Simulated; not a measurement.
Pulling on the Cl1–F2 bond in ClF (multiplicity 1 held). Energies count from the point at 1.641 Å.


Signs of static correlation in cc-pV(T+d)Z, from runs.

```
R (Å)  T1 of restricted CCSD  ⟨S²⟩ of UHF  largest double amplitude of restricted CCSD
-----  ---------------------  -----------  -------------------------------------------
1.313                  0.009        0.000                                        0.039
1.477                  0.010        0.000                                        0.054
1.641                  0.011        0.000                                        0.093
1.805                  0.014        0.290                                        0.143
1.969                  0.017        0.677                                        0.201
2.215                  0.025        0.890                                        0.299
2.461                  0.034        0.965                                            …
2.872                  0.047        1.007                                            …
3.282                  0.055        1.013                                        0.688
3.774                  0.057        1.013                                        0.765
4.430                  0.056        1.013                                        0.805
5.251                  0.053        1.013                                        0.822
6.564                  0.051        1.013                                        0.830
```

### Question
Some entries are withheld; supply them.

### Answer

- 2.461, largest double amplitude of restricted CCSD: 0.405
- 2.872, largest double amplitude of restricted CCSD: 0.571

Doubts at one or more of the structures used: a restricted determinant that unrestricted orbitals would lower (R-CCSD(T)/cc-pV(T+d)Z); other coupled-cluster roots lie near (R-CCSD(T)/cc-pV(T+d)Z); T1 above 0.05 (R-CCSD(T)/cc-pV(T+d)Z, U-CCSD(T)/cc-pV(T+d)Z); a spin-contaminated determinant (U-CCSD(T)/cc-pV(T+d)Z); the program's own flag: large difference (U-CCSD(T)/cc-pV(T+d)Z).
